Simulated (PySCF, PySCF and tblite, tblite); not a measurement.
# ethylene glycol (C₂H₆O₂): conformers and averaged spectra, part 3 of 4

PySCF and tblite. Atoms count from 0. The steps go on from the part before.

## (17) Couplings, conformer 2: B3LYP/pcJ-1

What the job is given:

```
{"job": {"xc": "B3LYP", "basis": "pcJ-1", "kind": "j"}, "charge": 0, "multiplicity": 1}
O     -0.613736     1.005489     0.906485
C     -0.731535    -0.075658     0.001212
C      0.671383    -0.646475    -0.210621
O      1.524441     0.288809    -0.813239
H     -1.481933     1.390745     1.057075
H     -1.388582    -0.856845     0.405086
H     -1.134177     0.270932    -0.960024
H      0.626186    -1.508529    -0.879036
H      1.071833    -0.963357     0.762744
H      1.465003     1.099544    -0.292209
```

Output:

```text
coarse grid: 8064 points
cycle   1  E = -230.0809023202  dE =  4.015e-01  |g| = 8.902e-01  |ddm| = 2.248e+00
cycle   2  E = -229.8965030150  dE =  1.844e-01  |g| = 1.367e+00  |ddm| = 1.610e+00
cycle   3  E = -230.2156969732  dE = -3.192e-01  |g| = 7.732e-02  |ddm| = 1.088e+00
cycle   4  E = -230.2166197115  dE = -9.227e-04  |g| = 3.721e-02  |ddm| = 6.888e-02
cycle   5  E = -230.2169293310  dE = -3.096e-04  |g| = 8.073e-03  |ddm| = 3.009e-02
cycle   6  E = -230.2169419441  dE = -1.261e-05  |g| = 1.778e-03  |ddm| = 6.426e-03
cycle   7  E = -230.2169423917  dE = -4.476e-07  |g| = 7.119e-04  |ddm| = 1.494e-03
final grid: 77064 points
cycle   8  E = -230.2676637001  dE = -1.234e-04  |g| = 5.529e-03  |ddm| = 1.350e-02
cycle   9  E = -230.2676601763  dE =  3.524e-06  |g| = 6.580e-03  |ddm| = 7.412e-03
cycle  10  E = -230.2676693709  dE = -9.195e-06  |g| = 8.324e-04  |ddm| = 4.283e-03
cycle  11  E = -230.2676694289  dE = -5.803e-08  |g| = 5.759e-04  |ddm| = 8.427e-04
cycle  12  E = -230.2676694870  dE = -5.807e-08  |g| = 1.546e-05  |ddm| = 3.805e-04
cycle  13  E = -230.2676694870  dE = -3.638e-11  |g| = 3.793e-06  |ddm| = 1.518e-05
converged SCF energy = -230.2676694870

Indirect spin-spin couplings (Hz)
  i      j    bonds     total        FC       PSO       DSO        SD
  0 O    1 C    1     18.937    20.383    -1.347    -0.099         -
  0 O    2 C    2     -8.277    -8.323     0.056    -0.010         -
  0 O    4 H    1    -76.465   -63.769   -12.386    -0.309         -
  0 O    5 H    2     -3.019    -2.560    -0.659     0.200         -
  0 O    6 H    2     -3.060    -2.618    -0.630     0.188         -
  0 O    7 H    3    -10.028   -10.081    -0.234     0.287         -
  0 O    8 H    3     -3.127    -2.994    -0.107    -0.026         -
  0 O    9 H    4      0.504     0.530     0.267    -0.294         -
  1 C    2 C    1     39.400    40.132    -0.973     0.241         -
  1 C    3 O    2     -1.064    -1.228     0.154     0.009         -
  1 C    4 H    2     -1.996    -2.111     0.725    -0.610         -
  1 C    5 H    1    141.247   140.165     0.151     0.931         -
  1 C    6 H    1    146.754   145.742     0.050     0.962         -
  1 C    7 H    2      2.523     2.647    -0.036    -0.089         -
  1 C    8 H    2     -2.970    -2.840    -0.050    -0.080         -
  1 C    9 H    3      2.351     2.455    -0.173     0.069         -
  2 C    3 O    1     21.086    21.809    -0.626    -0.097         -
  2 C    4 H    3      9.841     9.905     0.676    -0.741         -
  2 C    5 H    2      1.373     1.473    -0.026    -0.074         -
  2 C    6 H    2     -4.452    -4.349    -0.018    -0.085         -
  2 C    7 H    1    148.672   147.648     0.082     0.942         -
  2 C    8 H    1    146.716   145.690     0.043     0.983         -
  2 C    9 H    2     -3.212    -3.333     0.615    -0.494         -
  3 O    4 H    4     -0.311    -0.307    -0.320     0.316         -
  3 O    5 H    3     -2.886    -3.053    -0.132     0.299         -
  3 O    6 H    3     -1.420    -1.326    -0.122     0.028         -
  3 O    7 H    2    -13.389   -12.765    -0.752     0.128         -
  3 O    8 H    2     -3.399    -2.941    -0.650     0.192         -
  3 O    9 H    1    -71.960   -59.905   -11.713    -0.342         -
  4 H    5 H    3      1.464     1.671     0.880    -1.087         -
  4 H    6 H    3      0.774     0.987     0.794    -1.006         -
  4 H    7 H    4      2.443     2.580     2.400    -2.536         -
  4 H    8 H    4     -0.524    -0.376     2.456    -2.605         -
  5 H    6 H    2     -8.022    -8.079     2.316    -2.259         -
  5 H    7 H    3      1.565     1.632     0.232    -0.299         -
  5 H    8 H    3      1.953     2.005     0.308    -0.360         -
  5 H    9 H    4     -0.785    -0.579     1.904    -2.110         -
  6 H    7 H    3      2.149     2.206     0.354    -0.412         -
  6 H    8 H    3     10.969    11.120     2.752    -2.903         -
  6 H    9 H    4     -0.458    -0.262     0.197    -0.394         -
  7 H    8 H    2    -11.548   -11.588     2.314    -2.273         -
  7 H    9 H    3     16.020    16.118     4.489    -4.587         -
  8 H    9 H    3      0.384     0.583     0.913    -1.111         -
```

It took 12 s on 1 thread of Arm Neoverse V1, shared host; peak memory 0.76 GiB.

Key values: HOMO -7.34 eV, LUMO 0.82 eV; dipole 2.65 D.

## (18) Couplings, conformer 3: B3LYP/pcJ-1

What the job is given:

```
{"job": {"xc": "B3LYP", "basis": "pcJ-1", "kind": "j"}, "charge": 0, "multiplicity": 1}
O     -1.809871    -0.117854    -0.358419
C     -0.539234     0.480304    -0.316002
C      0.540964    -0.479750     0.204038
O      1.811269     0.118966     0.248207
H     -2.063360    -0.379356     0.533781
H     -0.315652     0.768892    -1.347451
H     -0.545986     1.387591     0.304724
H      0.548649    -1.386484    -0.417435
H      0.316578    -0.769320     1.235042
H      2.065526     0.381663    -0.643411
```

Output:

```text
coarse grid: 8064 points
cycle   1  E = -230.0796395609  dE =  3.976e-01  |g| = 8.822e-01  |ddm| = 2.259e+00
cycle   2  E = -229.9189057227  dE =  1.607e-01  |g| = 1.319e+00  |ddm| = 1.526e+00
cycle   3  E = -230.2117838120  dE = -2.929e-01  |g| = 7.860e-02  |ddm| = 9.769e-01
cycle   4  E = -230.2127317301  dE = -9.479e-04  |g| = 3.865e-02  |ddm| = 7.213e-02
cycle   5  E = -230.2130758966  dE = -3.442e-04  |g| = 5.733e-03  |ddm| = 3.067e-02
cycle   6  E = -230.2130822106  dE = -6.314e-06  |g| = 2.888e-04  |ddm| = 3.766e-03
final grid: 77064 points
cycle   7  E = -230.2636888617  dE = -1.247e-04  |g| = 5.367e-03  |ddm| = 1.332e-02
cycle   8  E = -230.2636857079  dE =  3.154e-06  |g| = 6.263e-03  |ddm| = 7.210e-03
cycle   9  E = -230.2636940598  dE = -8.352e-06  |g| = 9.038e-04  |ddm| = 4.200e-03
cycle  10  E = -230.2636941446  dE = -8.488e-08  |g| = 5.527e-04  |ddm| = 8.354e-04
cycle  11  E = -230.2636941975  dE = -5.288e-08  |g| = 1.684e-05  |ddm| = 3.587e-04
cycle  12  E = -230.2636941976  dE = -4.610e-11  |g| = 3.211e-06  |ddm| = 1.605e-05
converged SCF energy = -230.2636941976

Indirect spin-spin couplings (Hz)
  i      j    bonds     total        FC       PSO       DSO        SD
  0 O    1 C    1     20.493    21.479    -0.893    -0.093         -
  0 O    2 C    2      0.301    -0.443     0.739     0.005         -
  0 O    4 H    1    -70.964   -57.961   -12.693    -0.310         -
  0 O    5 H    2    -13.957   -13.221    -0.849     0.113         -
  0 O    6 H    2     -2.756    -2.315    -0.651     0.210         -
  0 O    7 H    3     -0.090    -0.146     0.033     0.024         -
  0 O    8 H    3     -0.727    -0.576    -0.215     0.064         -
  0 O    9 H    4      0.279     0.149    -0.052     0.182         -
  1 C    2 C    1     37.608    38.060    -0.692     0.241         -
  1 C    3 O    2      0.299    -0.444     0.738     0.005         -
  1 C    4 H    2     -2.293    -2.459     0.764    -0.599         -
  1 C    5 H    1    147.432   146.416     0.050     0.966         -
  1 C    6 H    1    146.044   145.042     0.040     0.962         -
  1 C    7 H    2     -1.022    -0.937    -0.002    -0.083         -
  1 C    8 H    2     -3.051    -2.964     0.006    -0.092         -
  1 C    9 H    3      0.394     0.348     0.021     0.026         -
  2 C    3 O    1     20.492    21.478    -0.893    -0.093         -
  2 C    4 H    3      0.394     0.347     0.021     0.026         -
  2 C    5 H    2     -3.039    -2.952     0.005    -0.092         -
  2 C    6 H    2     -1.032    -0.948    -0.002    -0.083         -
  2 C    7 H    1    146.053   145.052     0.040     0.962         -
  2 C    8 H    1    147.433   146.417     0.050     0.966         -
  2 C    9 H    2     -2.292    -2.457     0.765    -0.599         -
  3 O    4 H    4      0.279     0.150    -0.052     0.182         -
  3 O    5 H    3     -0.716    -0.565    -0.215     0.065         -
  3 O    6 H    3     -0.096    -0.152     0.033     0.024         -
  3 O    7 H    2     -2.754    -2.313    -0.651     0.210         -
  3 O    8 H    2    -13.953   -13.217    -0.849     0.113         -
  3 O    9 H    1    -70.974   -57.970   -12.694    -0.310         -
  4 H    5 H    3     16.908    16.992     4.588    -4.673         -
  4 H    6 H    3      1.794     1.981     0.862    -1.049         -
  4 H    7 H    4     -0.288    -0.117     0.621    -0.792         -
  4 H    9 H    5     -0.175     0.009     1.624    -1.809         -
  5 H    6 H    2    -10.665   -10.725     2.174    -2.115         -
  5 H    7 H    3      5.322     5.375     0.315    -0.367         -
  5 H    8 H    3     12.267    12.426     2.736    -2.894         -
  6 H    7 H    3     11.827    11.964     2.736    -2.873         -
  6 H    8 H    3      5.298     5.352     0.318    -0.372         -
  6 H    9 H    4     -0.289    -0.118     0.616    -0.787         -
  7 H    8 H    2    -10.669   -10.728     2.174    -2.115         -
  7 H    9 H    3      1.790     1.977     0.864    -1.051         -
  8 H    9 H    3     16.913    16.997     4.588    -4.673         -
```

Wall time 13 s (1 thread of Arm Neoverse V1, shared host); peak memory 0.76 GiB.

Key values: HOMO -7.30 eV, LUMO 0.76 eV; dipole 0.00 D.

## (19) Couplings, conformer 4: B3LYP/pcJ-1

What the job is given:

```
{"job": {"xc": "B3LYP", "basis": "pcJ-1", "kind": "j"}, "charge": 0, "multiplicity": 1}
O      1.710197    -0.568816     0.407085
C      0.696843     0.040137    -0.350154
C     -0.706813    -0.263507     0.191835
O     -1.720828     0.298488    -0.600188
H      1.638929    -0.278587     1.323668
H      0.843069     1.132646    -0.391084
H      0.795179    -0.359034    -1.361882
H     -0.781750     0.093739     1.232665
H     -0.880361    -1.341678     0.183964
H     -1.585582     1.251268    -0.658435
```

Output:

```text
coarse grid: 8064 points
cycle   1  E = -230.0762588106  dE =  4.013e-01  |g| = 8.874e-01  |ddm| = 2.262e+00
cycle   2  E = -229.9060427573  dE =  1.702e-01  |g| = 1.340e+00  |ddm| = 1.567e+00
cycle   3  E = -230.2107006016  dE = -3.047e-01  |g| = 7.732e-02  |ddm| = 1.011e+00
cycle   4  E = -230.2115905495  dE = -8.899e-04  |g| = 3.915e-02  |ddm| = 7.189e-02
cycle   5  E = -230.2119448223  dE = -3.543e-04  |g| = 5.749e-03  |ddm| = 3.130e-02
cycle   6  E = -230.2119511038  dE = -6.282e-06  |g| = 4.572e-04  |ddm| = 3.868e-03
final grid: 77064 points
cycle   7  E = -230.2631658777  dE = -1.233e-04  |g| = 5.675e-03  |ddm| = 1.318e-02
cycle   8  E = -230.2631617029  dE =  4.175e-06  |g| = 6.972e-03  |ddm| = 7.780e-03
cycle   9  E = -230.2631717998  dE = -1.010e-05  |g| = 9.057e-04  |ddm| = 4.488e-03
cycle  10  E = -230.2631718812  dE = -8.143e-08  |g| = 5.506e-04  |ddm| = 8.591e-04
cycle  11  E = -230.2631719356  dE = -5.442e-08  |g| = 1.657e-05  |ddm| = 3.730e-04
cycle  12  E = -230.2631719357  dE = -4.172e-11  |g| = 3.151e-06  |ddm| = 1.581e-05
converged SCF energy = -230.2631719357

Indirect spin-spin couplings (Hz)
  i      j    bonds     total        FC       PSO       DSO        SD
  0 O    1 C    1     21.201    22.055    -0.762    -0.093         -
  0 O    2 C    2      0.661    -0.100     0.756     0.006         -
  0 O    4 H    1    -70.366   -57.342   -12.714    -0.311         -
  0 O    5 H    2     -3.073    -2.590    -0.684     0.201         -
  0 O    6 H    2    -14.820   -14.137    -0.803     0.120         -
  0 O    7 H    3     -0.919    -0.752    -0.222     0.055         -
  0 O    8 H    3     -0.057    -0.101     0.006     0.038         -
  0 O    9 H    4      0.156     0.059    -0.093     0.190         -
  1 C    2 C    1     37.507    37.970    -0.704     0.241         -
  1 C    3 O    2      0.647    -0.115     0.757     0.006         -
  1 C    4 H    2     -2.587    -2.743     0.761    -0.605         -
  1 C    5 H    1    139.631   138.507     0.149     0.975         -
  1 C    6 H    1    153.725   152.823    -0.054     0.956         -
  1 C    7 H    2     -0.598    -0.498    -0.016    -0.083         -
  1 C    8 H    2     -3.485    -3.410     0.015    -0.091         -
  1 C    9 H    3      0.853     0.788     0.010     0.055         -
  2 C    3 O    1     21.186    22.045    -0.766    -0.093         -
  2 C    4 H    3      0.851     0.787     0.010     0.054         -
  2 C    5 H    2     -0.611    -0.512    -0.016    -0.083         -
  2 C    6 H    2     -3.509    -3.433     0.014    -0.090         -
  2 C    7 H    1    139.642   138.518     0.149     0.974         -
  2 C    8 H    1    153.742   152.840    -0.054     0.956         -
  2 C    9 H    2     -2.590    -2.746     0.761    -0.604         -
  3 O    4 H    4      0.155     0.058    -0.092     0.190         -
  3 O    5 H    3     -0.926    -0.758    -0.222     0.054         -
  3 O    6 H    3     -0.063    -0.107     0.007     0.037         -
  3 O    7 H    2     -3.073    -2.590    -0.684     0.201         -
  3 O    8 H    2    -14.806   -14.122    -0.804     0.121         -
  3 O    9 H    1    -70.345   -57.321   -12.713    -0.311         -
  4 H    5 H    3      1.224     1.412     0.988    -1.176         -
  4 H    6 H    3     17.499    17.590     4.588    -4.678         -
  4 H    8 H    4     -0.321    -0.153     0.594    -0.762         -
  5 H    6 H    2    -10.468   -10.526     2.163    -2.105         -
  5 H    7 H    3      4.805     4.873     0.374    -0.442         -
  5 H    8 H    3     11.876    12.025     2.731    -2.880         -
  6 H    7 H    3     11.877    12.026     2.731    -2.880         -
  6 H    8 H    3      5.688     5.730     0.249    -0.291         -
  6 H    9 H    4     -0.322    -0.153     0.590    -0.759         -
  7 H    8 H    2    -10.451   -10.509     2.165    -2.107         -
  7 H    9 H    3      1.229     1.417     0.986    -1.174         -
  8 H    9 H    3     17.484    17.574     4.587    -4.678         -
```

Wall time 12 s (1 thread of Arm Neoverse V1, shared host); peak memory 0.76 GiB.

In short: HOMO -7.36 eV, LUMO 0.84 eV; dipole 2.29 D.

## (20) Couplings, conformer 5: B3LYP/pcJ-1

What the job is given:

```
{"job": {"xc": "B3LYP", "basis": "pcJ-1", "kind": "j"}, "charge": 0, "multiplicity": 1}
O      1.190163     1.085587    -0.057429
C      0.742084    -0.153923     0.442746
C     -0.517756    -0.648619    -0.286904
O     -1.568997     0.288350    -0.221248
H      0.558169     1.764130     0.207523
H      1.556414    -0.862065     0.280609
H      0.538658    -0.082196     1.518478
H     -0.884625    -1.554925     0.197601
H     -0.271148    -0.875770    -1.331580
H     -1.334079     1.044085    -0.772324
```

Output:

```text
coarse grid: 8064 points
cycle   1  E = -230.0781203035  dE =  3.941e-01  |g| = 8.905e-01  |ddm| = 2.245e+00
cycle   2  E = -229.8968526142  dE =  1.813e-01  |g| = 1.363e+00  |ddm| = 1.550e+00
cycle   3  E = -230.2130281960  dE = -3.162e-01  |g| = 8.447e-02  |ddm| = 1.027e+00
cycle   4  E = -230.2141938607  dE = -1.166e-03  |g| = 3.698e-02  |ddm| = 7.707e-02
cycle   5  E = -230.2145035797  dE = -3.097e-04  |g| = 7.895e-03  |ddm| = 3.091e-02
cycle   6  E = -230.2145162590  dE = -1.268e-05  |g| = 6.820e-04  |ddm| = 6.330e-03
cycle   7  E = -230.2145163641  dE = -1.050e-07  |g| = 1.187e-04  |ddm| = 7.474e-04
final grid: 77064 points
cycle   8  E = -230.2654567915  dE = -1.234e-04  |g| = 5.363e-03  |ddm| = 1.225e-02
cycle   9  E = -230.2654534731  dE =  3.318e-06  |g| = 6.362e-03  |ddm| = 7.312e-03
cycle  10  E = -230.2654620098  dE = -8.537e-06  |g| = 9.101e-04  |ddm| = 4.242e-03
cycle  11  E = -230.2654620913  dE = -8.157e-08  |g| = 5.673e-04  |ddm| = 8.464e-04
cycle  12  E = -230.2654621480  dE = -5.661e-08  |g| = 1.930e-05  |ddm| = 3.751e-04
cycle  13  E = -230.2654621480  dE = -6.048e-11  |g| = 4.460e-06  |ddm| = 1.994e-05
converged SCF energy = -230.2654621480

Indirect spin-spin couplings (Hz)
  i      j    bonds     total        FC       PSO       DSO        SD
  0 O    1 C    1     20.526    21.522    -0.899    -0.096         -
  0 O    2 C    2     -1.421    -1.472     0.043     0.007         -
  0 O    4 H    1    -69.577   -56.669   -12.571    -0.336         -
  0 O    5 H    2    -14.099   -13.455    -0.765     0.121         -
  0 O    6 H    2     -2.194    -1.760    -0.632     0.199         -
  0 O    7 H    3     -3.676    -3.840    -0.132     0.296         -
  0 O    8 H    3     -1.140    -1.041    -0.148     0.049         -
  1 C    2 C    1     36.985    37.556    -0.809     0.239         -
  1 C    3 O    2     -1.423    -1.473     0.043     0.007         -
  1 C    4 H    2     -2.654    -2.803     0.689    -0.540         -
  1 C    5 H    1    147.198   146.212     0.059     0.927         -
  1 C    6 H    1    145.670   144.619     0.094     0.956         -
  1 C    7 H    2      2.740     2.823    -0.008    -0.076         -
  1 C    8 H    2     -1.833    -1.706    -0.041    -0.087         -
  1 C    9 H    3     -0.017     0.063     0.041    -0.121         -
  2 C    3 O    1     20.527    21.522    -0.898    -0.096         -
  2 C    4 H    3     -0.019     0.061     0.042    -0.121         -
  2 C    5 H    2      2.750     2.834    -0.008    -0.076         -
  2 C    6 H    2     -1.834    -1.706    -0.040    -0.087         -
  2 C    7 H    1    147.171   146.185     0.059     0.927         -
  2 C    8 H    1    145.683   144.633     0.094     0.956         -
  2 C    9 H    2     -2.659    -2.807     0.688    -0.540         -
  3 O    5 H    3     -3.672    -3.835    -0.132     0.296         -
  3 O    6 H    3     -1.140    -1.041    -0.148     0.049         -
  3 O    7 H    2    -14.096   -13.452    -0.764     0.121         -
  3 O    8 H    2     -2.195    -1.761    -0.633     0.199         -
  3 O    9 H    1    -69.558   -56.651   -12.571    -0.336         -
  4 H    5 H    3     16.121    16.222     4.478    -4.579         -
  4 H    6 H    3      3.384     3.531     0.327    -0.474         -
  4 H    7 H    4     -0.780    -0.548     1.778    -2.010         -
  4 H    8 H    4     -0.437    -0.201     1.283    -1.519         -
  5 H    6 H    2    -12.093   -12.136     2.332    -2.289         -
  5 H    7 H    3      0.523     0.589     0.520    -0.586         -
  5 H    8 H    3      3.280     3.298     0.079    -0.096         -
  5 H    9 H    4     -0.781    -0.549     1.777    -2.009         -
  6 H    7 H    3      3.283     3.300     0.079    -0.096         -
  6 H    8 H    3     11.659    11.808     2.689    -2.838         -
  6 H    9 H    4     -0.437    -0.201     1.282    -1.518         -
  7 H    8 H    2    -12.097   -12.140     2.332    -2.289         -
  7 H    9 H    3     16.117    16.218     4.478    -4.580         -
  8 H    9 H    3      3.378     3.525     0.327    -0.474         -
```

Run time: 8.9 s. Hardware: 1 thread of Arm Neoverse V1, shared host; peak memory 0.76 GiB.

This run: HOMO -7.32 eV, LUMO 0.54 eV; dipole 0.02 D.

[end of part 3 of 4]
